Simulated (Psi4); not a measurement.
# One shape, several levels: singlet BNH2Cl+

Wanted: a comparison of 4 runs (B3LYP/def2-TZVP, BHLYP/def2-TZVP, PBE0/def2-TZVP, r2SCAN/def2-TZVP) of singlet BNH2Cl+. 

The results are computed with Psi4 1.11.

### Step 1. The molecule

The species is BNH2Cl+ (5 atoms), meant as a singlet with charge +1. As SMILES of the parent species, `N[B]Cl`. The shape is that of a PBE0-D4/def2-TZVP optimisation. This is one conformer, not always the lowest. That shape belongs to the parent species and isn't relaxed for this state.

Bond lengths: N1–B2 1.376 Å, B2–Cl3 1.746 Å, N1–H4 1.005 Å, N1–H5 1.010 Å. Angles: N1–B2–Cl3 124.3°, B2–N1–H4 122.3°, B2–N1–H5 123.4°, H4–N1–H5 114.3°.

### Step 2. The energy at B3LYP/def2-TZVP (run 1)

The input, bclh2n.xyz:

```xyz
5
BClH2N
N     -0.334000     0.412100    -0.256700
B     -0.098400    -0.544600     0.704400
Cl     1.343200    -1.526200     0.784600
H     -1.176700     0.959900    -0.273100
H      0.315800     0.625100    -1.000600
```

The input, calc.py:

```python
import psi4

psi4.set_memory(1600000000)
psi4.set_num_threads(1)
psi4.set_output_file('run.log', False)

with open('bclh2n.xyz') as f:
    atoms = ''.join(f.readlines()[2:])
geom = psi4.geometry('1 1\n' + atoms + 'symmetry c1')

psi4.set_options({
    'basis': 'def2-TZVP',
    'reference': 'rks',
    'puream': True,
    'e_convergence': 1e-09,
    'd_convergence': 1e-08,
    'scf_type': 'pk',
    'dft_radial_points': 99,
    'dft_spherical_points': 590,
})

E = psi4.energy("b3lyp")
print('E =', round(E, 9))
for k, v in sorted(psi4.core.scalar_variables().items()):
    print(f'{k:45s} {v:18.10f}')
```

On the command line:

```
$ python calc.py
```

run.log:

```text
[...]
  Running in c1 symmetry.
[...]
  Nuclear repulsion =   77.618076098494583
[...]
  Multiplicity = 1
[...]
  Nalpha       = 15
  Nbeta        = 15
[...]
    Number of basis functions: 111
[...]
   @RKS iter   1:  -540.51256273313209    1.61397e-01   7.55415e-03 ADIIS/DIIS
[...]
   @RKS iter  12:  -540.77798682765217   -1.36424e-12   3.57451e-09 DIIS
[...]
    Orbital Energies [Eh]
    ---------------------
    Doubly Occupied:
       1A   -101.801442     2A    -14.596211     3A     -9.731171
       4A     -7.491951     5A     -7.485158     6A     -7.484121
       7A     -7.149146     8A     -1.152740     9A     -1.094605
      10A     -0.798413    11A     -0.779711    12A     -0.697762
      13A     -0.618524    14A     -0.592024    15A     -0.554737
[...]
  @RKS Final Energy:  -540.77798682765217
   => Energetics <=
    Nuclear Repulsion Energy =             77.6180760984945834
    One-Electron Energy =                -889.9194598235767444
    Two-Electron Energy =                 303.5177677864525094
    DFT Exchange-Correlation Energy =     -31.9943708890225267
    Empirical Dispersion Energy =           0.0000000000000000
    VV10 Nonlocal Energy =                  0.0000000000000000
    Total Energy =                       -540.7779868276521711
[...]
 Multipole Moments:
 ------------------------------------------------------------------------------------
     Multipole            Electronic (a.u.)      Nuclear  (a.u.)        Total (a.u.)
 ------------------------------------------------------------------------------------
 L = 1.  Multiply by 2.5417464519 to convert [e a0] to [Debye]
 Dipole X            :          0.6588360           -1.9437844           -1.2849485
 Dipole Y            :         -2.3321605            3.4036577            1.0714972
 Dipole Z            :          2.2790740           -2.5847534           -0.3056794
 Magnitude           :                                                    1.7007759
[...]
```

Standard output:

```text
E = -540.777986828
CURRENT ENERGY                                   -540.7779868277
CURRENT REFERENCE ENERGY                         -540.7779868277
DD SOLVATION ENERGY                                 0.0000000000
DFT FUNCTIONAL TOTAL ENERGY                      -540.7779868277
DFT TOTAL ENERGY                                 -540.7779868277
DFT VV10 ENERGY                                     0.0000000000
DFT XC ENERGY                                     -31.9943708890
GRID ELECTRONS ALPHA                               15.0000000936
GRID ELECTRONS BETA                                15.0000000936
GRID ELECTRONS TOTAL                               30.0000001871
NUCLEAR REPULSION ENERGY                           77.6180760985
ONE-ELECTRON ENERGY                              -889.9194598236
PCM POLARIZATION ENERGY                             0.0000000000
PE ENERGY                                           0.0000000000
SCF ITERATION ENERGY                             -540.7779868277
SCF ITERATIONS                                     12.0000000000
SCF TOTAL ENERGY                                 -540.7779868277
TWO-ELECTRON ENERGY                               303.5177677865
XC GRID RADIAL POINTS                              99.0000000000
XC GRID SPHERICAL POINTS                          590.0000000000
XC GRID TOTAL POINTS                           279257.0000000000
```

It took 12 s on 1 thread of Intel Xeon 6975P-C (Granite Rapids), shared host; peak memory 0.63 GiB.

### Step 3. The energy at BHLYP/def2-TZVP (run 2)

The input, calc.inp:

```
memory 1.6 GB

molecule {
  1 1
  N
  B 1 1.376407
  Cl 2 1.745904 1 124.34686
  H 1 1.005235 2 122.25328 3 179.98145
  H 1 1.010444 4 114.34434 2 179.99344
  symmetry c1
}

set globals {
  basis                def2-TZVP
  puream               true
  e_convergence        1e-09
  d_convergence        1e-08
  scf_type             pk
  dft_radial_points    99
  dft_spherical_points 590
}

energy_value, wavefunction = energy("bhhlyp", return_wfn=True)
oeprop(wavefunction, "MULLIKEN_CHARGES", "WIBERG_LOWDIN_INDICES", "LOWDIN_CHARGES")
print_variables()
```

On the command line:

```
$ psi4 -n 1 calc.inp calc.out
```

calc.out:

```text
[...]
  Running in c1 symmetry.
[...]
  Nuclear repulsion =   77.618070041028588
[...]
  Multiplicity = 1
[...]
  Nalpha       = 15
  Nbeta        = 15
[...]
    Number of basis functions: 111
[...]
   @RKS iter   1:  -540.54251636778804   -1.82125e-02   5.96499e-03 DIIS/ADIIS
[...]
   @RKS iter  12:  -540.71212049901374   -2.84217e-12   2.06475e-09 DIIS
[...]
    Orbital Energies [Eh]
    ---------------------
    Doubly Occupied:
       1A   -103.068487     2A    -15.077151     3A    -10.153037
       4A     -7.803175     5A     -7.798251     6A     -7.797665
       7A     -7.494662     8A     -1.271273     9A     -1.201436
      10A     -0.874995    11A     -0.851238    12A     -0.758155
      13A     -0.678849    14A     -0.645775    15A     -0.610109
[...]
  @RKS Final Energy:  -540.71212049901374
   => Energetics <=
    Nuclear Repulsion Energy =             77.6180700410285880
    One-Electron Energy =                -889.8945221542669515
    Two-Electron Energy =                 291.9565683202447417
    DFT Exchange-Correlation Energy =     -20.3922367060200322
    Empirical Dispersion Energy =           0.0000000000000000
    VV10 Nonlocal Energy =                  0.0000000000000000
    Total Energy =                       -540.7121204990137358
[...]
 Multipole Moments:
 ------------------------------------------------------------------------------------
     Multipole            Electronic (a.u.)      Nuclear  (a.u.)        Total (a.u.)
 ------------------------------------------------------------------------------------
 L = 1.  Multiply by 2.5417464519 to convert [e a0] to [Debye]
 Dipole X            :         -0.0000046           -0.0001008           -0.0001054
 Dipole Y            :         -0.0005922            1.3281454            1.3275532
 Dipole Z            :          3.3284067           -4.5033510           -1.1749443
 Magnitude           :                                                    1.7728203
[...]
  Mulliken Charges: (a.u.)
   Center  Symbol    Alpha    Beta     Spin     Total
       1     N     3.65962  3.65962  0.00000 -0.31924
       2     B     2.25258  2.25258  0.00000  0.49484
       3    CL     8.41373  8.41373  0.00000  0.17254
       4     H     0.34330  0.34330  0.00000  0.31340
       5     H     0.33077  0.33077  0.00000  0.33847
   Total alpha = 15.00000, Total beta = 15.00000, Total charge =  1.00000
  Lowdin Charges: (a.u.)
   Center  Symbol    Alpha    Beta     Spin     Total
       1     N     3.43421  3.43421  0.00000  0.13158
[...]
```

Run time: 11 s. Hardware: 1 thread of Intel Xeon 6975P-C (Granite Rapids), shared host; peak memory 0.63 GiB.

### Step 4. Energy and gradient at PBE0/def2-TZVP (run 3)

The input, job.in:

```
memory 1.6 GB

molecule {
  1 1
  N     -0.334000     0.412100    -0.256700
  B     -0.098400    -0.544600     0.704400
  Cl     1.343200    -1.526200     0.784600
  H     -1.176700     0.959900    -0.273100
  H      0.315800     0.625100    -1.000600
  symmetry c1
  no_reorient
  no_com
}

set globals {
  basis def2-TZVP
  puream true
  e_convergence 1e-09
  d_convergence 1e-08
  scf_type pk
  dft_radial_points 99
  dft_spherical_points 590
}

E, wfn = gradient('pbe0', return_wfn=True)
oeprop(wfn, 'DIPOLE', 'LOWDIN_CHARGES', 'MULLIKEN_CHARGES', title='PBE0')
print_variables()
```

On the command line:

```
$ psi4 -i job.in -o job.out -n 1
```

job.out:

```text
[...]
  Running in c1 symmetry.
[...]
  Nuclear repulsion =   77.618076098494569
[...]
  Multiplicity = 1
[...]
  Nalpha       = 15
  Nbeta        = 15
[...]
    Number of basis functions: 111
[...]
   @RKS iter   1:  -540.28654932508380    1.03281e-01   6.85093e-03 ADIIS/DIIS
[...]
   @RKS iter  11:  -540.50626874501540   -6.18456e-11   9.64046e-09 DIIS
[...]
  @RKS Final Energy:  -540.50626874501540
   => Energetics <=
    Nuclear Repulsion Energy =             77.6180760984945692
    One-Electron Energy =                -889.8628374906593308
    Two-Electron Energy =                 301.5343409657457983
    DFT Exchange-Correlation Energy =     -29.7958483185964518
    Empirical Dispersion Energy =           0.0000000000000000
    VV10 Nonlocal Energy =                  0.0000000000000000
    Total Energy =                       -540.5062687450154044
[...]
  -Total Gradient:
     Atom            X                  Y                   Z
    ------   -----------------  -----------------  -----------------
       1        0.034331587509     0.021588671731    -0.051607303165
       2       -0.086436731311    -0.003709107533     0.069672099200
       3        0.052065425841    -0.014256298749    -0.022339230975
       4        0.006271196533    -0.007383812182     0.004052334421
       5       -0.006235094046     0.003761740382     0.000223418466
[...]
 Multipole Moments:
 ------------------------------------------------------------------------------------
     Multipole            Electronic (a.u.)      Nuclear  (a.u.)        Total (a.u.)
 ------------------------------------------------------------------------------------
 L = 1.  Multiply by 2.5417464519 to convert [e a0] to [Debye]
 Dipole X            :        -36.2512445           36.1759721           -0.0752724
 Dipole Y            :         45.2281954          -45.7289156           -0.5007202
 Dipole Z            :        -25.4402982           26.0585674            0.6182692
 Magnitude           :                                                    0.7991517
[...]
  Mulliken Charges: (a.u.)
   Center  Symbol    Alpha    Beta     Spin     Total
       1     N     3.64505  3.64505  0.00000 -0.29010
       2     B     2.27820  2.27820  0.00000  0.44360
       3    CL     8.40225  8.40225  0.00000  0.19549
       4     H     0.34287  0.34287  0.00000  0.31426
       5     H     0.33162  0.33162  0.00000  0.33675
   Total alpha = 15.00000, Total beta = 15.00000, Total charge =  1.00000
  Lowdin Charges: (a.u.)
   Center  Symbol    Alpha    Beta     Spin     Total
       1     N     3.42771  3.42771  0.00000  0.14458
[...]
```

Wall time 17 s (1 thread of Intel Xeon 6975P-C (Granite Rapids), shared host); peak memory 0.63 GiB.

### Step 5. Energy and forces at r2SCAN/def2-TZVP (run 4)

The input, bclh2n.json:

```json
{
 "schema_name": "qcschema_input",
 "schema_version": 1,
 "molecule": {
  "schema_name": "qcschema_molecule",
  "schema_version": 2,
  "symbols": ["N", "B", "Cl", "H", "H"],
  "geometry": [-0.63116853, 0.77875614, -0.4850927, -0.18594905, -1.02914485, 1.33112308, 2.53828013, -2.88410001, 1.48267912, -2.22364073, 1.81394811, -0.5160842, 0.59677551, 1.1812678, -1.89085996],
  "molecular_charge": 1,
  "molecular_multiplicity": 1,
  "fix_symmetry": "c1"
 },
 "driver": "gradient",
 "model": {
  "method": "r2scan",
  "basis": "def2-TZVP"
 },
 "keywords": {
  "puream": true,
  "e_convergence": 1e-09,
  "d_convergence": 1e-08,
  "scf_type": "pk",
  "dft_radial_points": 99,
  "dft_spherical_points": 590,
  "scf_properties": ["WIBERG_LOWDIN_INDICES", "MAYER_INDICES", "MULLIKEN_CHARGES"]
 }
}
```

On the command line:

```
$ psi4 --qcschema bclh2n.json -n 1 --memory 1600MB
```

stdout:

```text
[...]
  Running in c1 symmetry.
[...]
  Nuclear repulsion =   77.618076106379149
[...]
  Multiplicity = 1
[...]
  Nalpha       = 15
  Nbeta        = 15
[...]
    Number of basis functions: 111
[...]
   @RKS iter   1:  -540.39222748778650    2.07862e-01   7.76793e-03 ADIIS/DIIS
[...]
   @RKS iter  13:  -540.67990599170105   -7.95808e-13   1.96763e-09 DIIS
[...]
  @RKS Final Energy:  -540.67990599170105
   => Energetics <=
    Nuclear Repulsion Energy =             77.6180761063791493
    One-Electron Energy =                -889.8612642211396633
    Two-Electron Energy =                 311.1533803270043563
    DFT Exchange-Correlation Energy =     -39.5900982039448976
    Empirical Dispersion Energy =           0.0000000000000000
    VV10 Nonlocal Energy =                  0.0000000000000000
    Total Energy =                       -540.6799059917010482
[...]
 Multipole Moments:
 ------------------------------------------------------------------------------------
     Multipole            Electronic (a.u.)      Nuclear  (a.u.)        Total (a.u.)
 ------------------------------------------------------------------------------------
 L = 1.  Multiply by 2.5417464519 to convert [e a0] to [Debye]
 Dipole X            :          0.6596157           -1.9437844           -1.2841688
 Dipole Y            :         -2.3211990            3.4036577            1.0824587
 Dipole Z            :          2.2654306           -2.5847534           -0.3193228
 Magnitude           :                                                    1.7096121
[...]
  Mulliken Charges: (a.u.)
   Center  Symbol    Alpha    Beta     Spin     Total
       1     N     3.64696  3.64696  0.00000 -0.29392
       2     B     2.27246  2.27246  0.00000  0.45508
       3    CL     8.40444  8.40444  0.00000  0.19113
       4     H     0.34447  0.34447  0.00000  0.31106
       5     H     0.33167  0.33167  0.00000  0.33666
   Total alpha = 15.00000, Total beta = 15.00000, Total charge =  1.00000
  Mayer Bond Indices:
[...]
  -Total Gradient:
     Atom            X                  Y                   Z
    ------   -----------------  -----------------  -----------------
       1        0.034985305681     0.019809794251    -0.049982764827
       2       -0.085605608744    -0.002447393951     0.067542144212
       3        0.051358121362    -0.013523421606    -0.022677570349
       4        0.006698613571    -0.007896260803     0.004339932952
       5       -0.006447790396     0.003476791492     0.000722957920
[...]
```

The result, in JSON:

```text
{
 "driver": "gradient",
 "model": {
  "method": "r2scan",
  "basis": "def2-TZVP"
 },
 "success": true,
 "return_result": [0.03498530568055817, 0.019809794251043955, -0.04998276482700728, -0.08560560874449763, -0.002447393950770191, 0.06754214421207011, 0.051358121362295395, -0.013523421606416425, -0.022677570348740933, 0.006698613571354262, -0.007896260803365807, 0.004339932951963213, -0.0064477903955591775, 0.003476791492245862, 0.0007229579203769376],
 "properties": {
  "calcinfo_nbasis": 111,
  "calcinfo_nmo": 111,
  "calcinfo_nalpha": 15,
  "calcinfo_nbeta": 15,
  "calcinfo_natom": 5,
  "nuclear_repulsion_energy": 77.61807610637915,
  "return_energy": -540.679905991701,
  "return_gradient": [0.03498530568055817, 0.019809794251043955, -0.04998276482700728, -0.08560560874449763, -0.002447393950770191, 0.06754214421207011, 0.051358121362295395, -0.013523421606416425, -0.022677570348740933, 0.006698613571354262, -0.007896260803365807, 0.004339932951963213, -0.0064477903955591775, 0.003476791492245862, 0.0007229579203769376],
  "scf_one_electron_energy": -889.8612642211397,
  "scf_two_electron_energy": 311.15338032700436,
  "scf_xc_energy": -39.5900982039449,
  "scf_dipole_moment": [-1.2841687615385489, 1.0824587459024109, -0.3193227677132944],
  "scf_total_energy": -540.679905991701,
  "scf_total_gradient": [0.03498530568055817, 0.019809794251043955, -0.04998276482700728, -0.08560560874449763, -0.002447393950770191, 0.06754214421207011, 0.051358121362295395, -0.013523421606416425, -0.022677570348740933, 0.006698613571354262, -0.007896260803365807, 0.004339932951963213, -0.0064477903955591775, 0.003476791492245862, 0.0007229579203769376],
  "scf_iterations": 13
 }
}
```

Run time: 30 s. Hardware: 1 thread of Intel Xeon 6975P-C (Granite Rapids), shared host; peak memory 0.64 GiB.

### Step 6. Overview of the runs

```csv
run,level,task,energy (Eh),HOMO energy (eV),LUMO energy (eV),HOMO–LUMO gap (eV),wall time
1,B3LYP/def2-TZVP,energy,-540.777987,-15.10,-10.84,4.26,12 s
2,BHLYP/def2-TZVP,energy,-540.712120,-16.60,-9.58,7.03,11 s
3,PBE0/def2-TZVP,gradient,-540.506269,-15.36,-10.56,4.80,17 s
4,r2SCAN/def2-TZVP,gradient,-540.679906,-14.27,-11.23,3.04,30 s
```

### Step 7. Summary of results

| quantity | value |
| --- | --- |
| run 4: total energy | -540.67991 Eh |
| run 4: HOMO energy | -14.27 eV |
| run 4: LUMO energy | -11.23 eV |
| run 4: HOMO–LUMO gap | 3.04 eV |
| run 4: largest force on an atom | 5.609 eV/Å |

The HOMO–LUMO gap runs from 3.04 eV (r2SCAN/def2-TZVP) to 7.03 eV (BHLYP/def2-TZVP). Totals of different functionals can't be ranked against each other. All runs together took 71 s, the longest 30 s.
